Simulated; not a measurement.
in.yaml

```yaml
crystal:
  periodic: [false, false, false]
  atoms:
    - {symbol: Hf, position_ang: [0.000000, 0.000000, 0.263967]}
    - {symbol: H, position_ang: [0.000000, 0.000000, -2.489033]}
    - {symbol: H, position_ang: [0.000000, 0.000000, 2.225067]}
basis:
  gaussian: {orbitals: def2-SVP}
magnetization: {spin_polarized: true, initial_magnetization: 4}
hamiltonian: {xc: {name: PBE}}
output: {orbitals: {seedname: orbitals}}
```

```sh
$ dft run in.yaml --threads 1 --pin off --events-out ev --progress --plain --max-ram 2393MiB
```

Output:

```
430 factors; their error is unknown
mean field evaluation 1: about -1329.9367 eV, gradient 1.3e1 eV
mean field evaluation 2: about -1318.5289 eV, gradient 3.2e1 eV
mean field evaluation 4: about -1331.6950 eV, gradient 2.7e0 eV
mean field evaluation 8: about -1331.7607 eV, gradient 9.0e-2 eV
mean field evaluation 16: about -1331.9603 eV, gradient 2.9e-1 eV
mean field evaluation 32: about -1331.9542 eV, gradient 8.8e-6 eV
mean field evaluation 64: about -1331.7066 eV, gradient 8.6e-2 eV
mean field evaluation 96: about -1331.8335 eV, gradient 9.1e-6 eV
mean field evaluation 128: about -1331.7587 eV, gradient 4.0e-1 eV
mean field evaluation 160: about -1329.0853 eV, gradient 8.0e0 eV
mean field evaluation 192: about -1331.8508 eV, gradient 2.2e-1 eV
mean field -1331.95416012 eV, -48.9484125533 hartree, gradient 8.8e-6 eV, S^2 6.003410; 15 other end points of the search recorded, 0 dependent functions left out
reference -1331.95421197 eV, -48.9484144589 hartree; 9, 5 occupied and 33, 37 virtual orbitals, 430 factors
Total energy: -1331.95421197 eV, -48.9484144589 hartree
```

Ran on 1 thread of Arm Neoverse V1, shared host: 15 s wall, 0.11 GiB peak host memory.
